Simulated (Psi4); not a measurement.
# One shape, several levels: C2HClN+ (SMILES Cl[c+]1cn1)

Aim: a comparison of 3 runs (B3LYP/6-31G*, MP2/6-311G) of C2HClN+. 

The calculation is run with Psi4 1.11.

**1. The system as given**

C2HClN+ has 5 atoms, charge +1, and is taken as a singlet. SMILES: `Cl[c+]1cn1`. The shape is that of a GFN2-xTB optimisation.

Bond lengths: Cl1–C2 1.585 Å, C2–C3 1.391 Å, C2–N4 1.370 Å, C3–N4 1.312 Å, C3–H5 1.077 Å. Angles: Cl1–C2–C3 156.1°, Cl1–C2–N4 147.1°, C3–C2–N4 56.8°, C2–C3–N4 60.8°, C2–N4–C3 62.4°, C2–C3–H5 154.8°, N4–C3–H5 144.4°.

**2. The energy at B3LYP/6-31G(d) (spherical functions) (run 1)**

job.in reads:

```
memory 1600 MB

molecule system {
  1 1
  Cl    -1.928760    -0.928650    -0.297870
  C     -0.584980    -0.101230    -0.145870
  C      0.747360     0.109270     0.192330
  N      0.053460     1.097700    -0.321610
  H      1.712910    -0.177090     0.573020
  symmetry c1
  no_reorient
  no_com
}

set {
  puream true
  e_convergence 1e-09
  d_convergence 1e-08
  scf_type pk
  dft_radial_points 99
  dft_spherical_points 590
}

energy('b3lyp/6-31G*')
```

On the command line:

```bash
$ psi4 -i job.in -o job.out -n 1
```

job.out:

```text
[...]
  Running in c1 symmetry.
[...]
  Nuclear repulsion =  129.906941804125182
[...]
  Multiplicity = 1
[...]
  Nalpha       = 18
  Nbeta        = 18
[...]
    Number of basis functions: 62
[...]
   @RKS iter   1:  -591.26422794120356    4.15303e-01   5.67802e-03 DIIS/ADIIS
[...]
   @RKS iter  11:  -591.32682549139986   -2.95586e-12   2.26458e-09 DIIS
[...]
    Orbital Energies [Eh]
    ---------------------
    Doubly Occupied:
       1A   -101.838320     2A    -14.684955     3A    -10.609985
       4A    -10.567738     5A     -9.769918     6A     -7.533876
       7A     -7.524412     8A     -7.520852     9A     -1.353086
      10A     -1.184957    11A     -0.898118    12A     -0.863732
      13A     -0.786096    14A     -0.735195    15A     -0.717979
      16A     -0.633512    17A     -0.614832    18A     -0.553486
[...]
  @RKS Final Energy:  -591.32682549139986
   => Energetics <=
    Nuclear Repulsion Energy =            129.9069418041251822
    One-Electron Energy =               -1059.1903864882249309
    Two-Electron Energy =                 375.0696510861376396
    DFT Exchange-Correlation Energy =     -37.1130318934376149
    Empirical Dispersion Energy =           0.0000000000000000
    VV10 Nonlocal Energy =                  0.0000000000000000
    Total Energy =                       -591.3268254913998589
[...]
 Multipole Moments:
 ------------------------------------------------------------------------------------
     Multipole            Electronic (a.u.)      Nuclear  (a.u.)        Total (a.u.)
 ------------------------------------------------------------------------------------
 L = 1.  Multiply by 2.5417464519 to convert [e a0] to [Debye]
 Dipole X            :         55.7819873          -56.1768523           -0.3948650
 Dipole Y            :         14.7960056          -15.5562255           -0.7602199
 Dipole Z            :         12.3282266          -12.2138291            0.1143975
 Magnitude           :                                                    0.8642566
[...]
```

Wall time 8.4 s (1 thread of Intel Xeon at 2.60GHz (Ice Lake), shared host); peak memory 0.68 GiB.

**3. The energy at B3LYP/6-31G(d) (Cartesian functions) (run 2)**

job.json reads:

```json
{
 "schema_name": "qcschema_input",
 "schema_version": 1,
 "molecule": {
  "schema_name": "qcschema_molecule",
  "schema_version": 2,
  "symbols": ["Cl", "C", "C", "N", "H"],
  "geometry": [-3.64482816, -1.75489417, -0.56289272, -1.10545199, -0.19129698, -0.27565435, 1.41230572, 0.20649037, 0.36345103, 0.10102476, 2.07435237, -0.60775482, 3.23693078, -0.3346516, 1.08285086],
  "molecular_charge": 1,
  "molecular_multiplicity": 1,
  "fix_symmetry": "c1",
  "fix_com": true,
  "fix_orientation": true
 },
 "driver": "energy",
 "model": {
  "method": "b3lyp",
  "basis": "6-31G*"
 },
 "keywords": {
  "reference": "rks",
  "puream": false,
  "e_convergence": 1e-09,
  "d_convergence": 1e-08,
  "scf_type": "pk",
  "dft_radial_points": 99,
  "dft_spherical_points": 590,
  "scf_properties": ["LOWDIN_CHARGES", "MULLIKEN_CHARGES", "MAYER_INDICES"]
 }
}
```

On the command line:

```bash
$ psi4 --qcschema job.json -n 1 --memory 1600MB
```

stdout:

```text
[...]
  Running in c1 symmetry.
[...]
  Nuclear repulsion =  129.906941703654951
[...]
  Multiplicity = 1
[...]
  Nalpha       = 18
  Nbeta        = 18
[...]
    Number of basis functions: 66
[...]
   @RKS iter   1:  -591.26979078613874    4.14029e-01   5.50432e-03 ADIIS/DIIS
[...]
   @RKS iter  11:  -591.33336224104141   -5.34328e-12   1.99741e-09 DIIS
[...]
    Orbital Energies [Eh]
    ---------------------
    Doubly Occupied:
       1A   -101.858032     2A    -14.687018     3A    -10.615848
       4A    -10.574318     5A     -9.773949     6A     -7.538719
       7A     -7.529239     8A     -7.525681     9A     -1.353394
      10A     -1.184882    11A     -0.898256    12A     -0.864037
      13A     -0.786297    14A     -0.735350    15A     -0.718109
      16A     -0.634007    17A     -0.614900    18A     -0.553787
[...]
  @RKS Final Energy:  -591.33336224104141
   => Energetics <=
    Nuclear Repulsion Energy =            129.9069417036549510
    One-Electron Energy =               -1059.1161239073717297
    Two-Electron Energy =                 374.9573760347428788
    DFT Exchange-Correlation Energy =     -37.0815560720675350
    Empirical Dispersion Energy =           0.0000000000000000
    VV10 Nonlocal Energy =                  0.0000000000000000
    Total Energy =                       -591.3333622410414137
[...]
 Multipole Moments:
 ------------------------------------------------------------------------------------
     Multipole            Electronic (a.u.)      Nuclear  (a.u.)        Total (a.u.)
 ------------------------------------------------------------------------------------
 L = 1.  Multiply by 2.5417464519 to convert [e a0] to [Debye]
 Dipole X            :         55.7805652          -56.1768522           -0.3962870
 Dipole Y            :         14.7969260          -15.5562256           -0.7592996
 Dipole Z            :         12.3275129          -12.2138290            0.1136839
 Magnitude           :                                                    0.8640042
[...]
  Mulliken Charges: (a.u.)
   Center  Symbol    Alpha    Beta     Spin     Total
       1    CL     8.29515  8.29515  0.00000  0.40969
       2     C     2.90436  2.90436  0.00000  0.19128
       3     C     2.90427  2.90427  0.00000  0.19145
       4     N     3.55567  3.55567  0.00000 -0.11134
       5     H     0.34054  0.34054  0.00000  0.31892
   Total alpha = 18.00000, Total beta = 18.00000, Total charge =  1.00000
  Lowdin Charges: (a.u.)
   Center  Symbol    Alpha    Beta     Spin     Total
       1    CL     8.26354  8.26354  0.00000  0.47293
[...]
```

The result, in JSON:

```text
{
 "driver": "energy",
 "model": {
  "method": "b3lyp",
  "basis": "6-31G*"
 },
 "success": true,
 "return_result": -591.3333622410414,
 "properties": {
  "calcinfo_nbasis": 66,
  "calcinfo_nmo": 66,
  "calcinfo_nalpha": 18,
  "calcinfo_nbeta": 18,
  "calcinfo_natom": 5,
  "nuclear_repulsion_energy": 129.90694170365495,
  "return_energy": -591.3333622410414,
  "scf_one_electron_energy": -1059.1161239073717,
  "scf_two_electron_energy": 374.9573760347429,
  "scf_xc_energy": -37.081556072067535,
  "scf_dipole_moment": [-0.39628701070616756, -0.7592995786145949, 0.11368390710047827],
  "scf_total_energy": -591.3333622410414,
  "scf_iterations": 11
 }
}
```

Wall time 9 s (1 thread of Intel Xeon at 2.60GHz (Ice Lake), shared host); peak memory 0.71 GiB.

**4. The energy at MP2/6-311G (sfX2C, IEF-PCM acetone) (run 3)**

c2hcln.xyz reads:

```xyz
5
C2HClN
Cl    -1.928760    -0.928650    -0.297870
C     -0.584980    -0.101230    -0.145870
C      0.747360     0.109270     0.192330
N      0.053460     1.097700    -0.321610
H      1.712910    -0.177090     0.573020
```

c2hcln.py reads:

```python
import psi4

psi4.set_memory(1600000000)
psi4.set_num_threads(1)
psi4.set_output_file('c2hcln.out', False)

with open('c2hcln.xyz') as f:
    atoms = ''.join(f.readlines()[2:])
geom = psi4.geometry('1 1\n' + atoms + 'symmetry c1')

psi4.set_options({
    'reference': 'rhf',
    'scf_type': 'direct',
    'mp2_type': 'conv',
    'print': 2,
    'guess': 'sad',
    'maxiter': 100,
    'relativistic': 'x2c',
    'pcm': True,
})
psi4.pcm_helper("""
  Units = Angstrom
  Medium {
    SolverType = IEFPCM
    Solvent = Acetone
  }
  Cavity {
    Type = GePol
    RadiiSet = UFF
    Scaling = False
    Area = 0.3
    Mode = Implicit
  }
""")

result = psi4.energy('mp2/6-311G')
print(f'mp2/6-311G energy: {result:.10f} Eh')
```

On the command line:

```bash
$ python c2hcln.py
```

c2hcln.out:

```text
[...]
  Running in c1 symmetry.
[...]
  Nuclear repulsion =  129.906941804125182
[...]
  Multiplicity = 1
[...]
  Nalpha       = 18
  Nbeta        = 18
[...]
    WARNING: The X2C and Dirac Hamiltonians have substatially different eigenvalues!
             This is probably caused by the recontraction of the basis set.
[...]
   @DF-RHF iter   1:  -591.15539231760090    1.58062e-01   5.54984e-03 ADIIS/DIIS
[...]
   @RHF iter  19:  -591.23335016955173   -1.59162e-12   4.01341e-09 DIIS
[...]
    Orbital Energies [Eh]
    ---------------------
    Doubly Occupied:
       1A   -105.289282     2A    -15.770162     3A    -11.509954
       4A    -11.458705     5A    -10.755744     6A     -8.159621
       7A     -8.154445     8A     -8.153887     9A     -1.525535
      10A     -1.289631    11A     -0.933613    12A     -0.892288
      13A     -0.778147    14A     -0.693654    15A     -0.678820
      16A     -0.612380    17A     -0.539189    18A     -0.506727
[...]
  @RHF Final Energy:  -591.23335016955173
   => Energetics <=
    Nuclear Repulsion Energy =            129.9069418041251822
    One-Electron Energy =               -1059.6512139407475388
    Two-Electron Energy =                 338.6215104326057599
    PCM Polarization Energy =              -0.1105884655350466
    Total Energy =                       -591.2333501695517270
[...]
 Multipole Moments:
 ------------------------------------------------------------------------------------
     Multipole            Electronic (a.u.)      Nuclear  (a.u.)        Total (a.u.)
 ------------------------------------------------------------------------------------
 L = 1.  Multiply by 2.5417464519 to convert [e a0] to [Debye]
 Dipole X            :         -1.6095805            3.3875947            1.7780142
 Dipole Y            :         -1.0254566            0.6853563           -0.3401003
 Dipole Z            :         -0.1716725            0.8143678            0.6426952
 Magnitude           :                                                    1.9209529
[...]
      Number of basis functions:        63
[...]
	SCS-MP2 Total Energy (a.u.)        :  -591.67014208573028
	SOS-MP2 Total Energy (a.u.)        :  -591.63630782138171
	SCSN-MP2 Total Energy (a.u.)       :  -591.41199508531179
[...]
	SOS-PI-MP2 Total Energy (a.u.)     :  -591.70346743002005
[...]
	MP2 Total Energy (a.u.)            :  -591.67065100578884
[...]
```

On the terminal:

```text
mp2/6-311G energy: -591.6706510058 Eh
```

It took 7.8 s on 1 thread of Intel Xeon at 2.60GHz (Ice Lake), shared host; peak memory 0.28 GiB.

**5. Overview of the runs**

```tsv
run	level	Cartesian functions	properties	energy (Eh)	HOMO energy (eV)	LUMO energy (eV)	HOMO–LUMO gap (eV)	wall time
1	B3LYP/6-31G* (spherical functions)	no	–	-591.326825	-15.06	-9.04	6.03	8.4 s
2	B3LYP/6-31G* (Cartesian functions)	yes	(lowdin, mulliken, mayer)	-591.333362	-15.07	-9.04	6.03	9 s
3	MP2/6-311G (sfX2C, IEF-PCM acetone)	no	–	-591.670651	-13.79	0.64	14.43	7.8 s
```

**6. What came out**

```
                                    quantity          value
                         run 3: total energy  -591.67065 Eh
  run 3: HOMO energy (Hartree–Fock orbitals)      -13.79 eV
  run 3: LUMO energy (Hartree–Fock orbitals)        0.64 eV
run 3: HOMO–LUMO gap (Hartree–Fock orbitals)       14.43 eV
                   run 3: correlation energy     -437.3 mEh
           run 3: solvent term in the energy  -290.3 kJ/mol
```

**Reading.** Some runs of one species differ in core potentials or relativity; totals across that change don't compare. All runs together took 25 s, the longest 9 s.
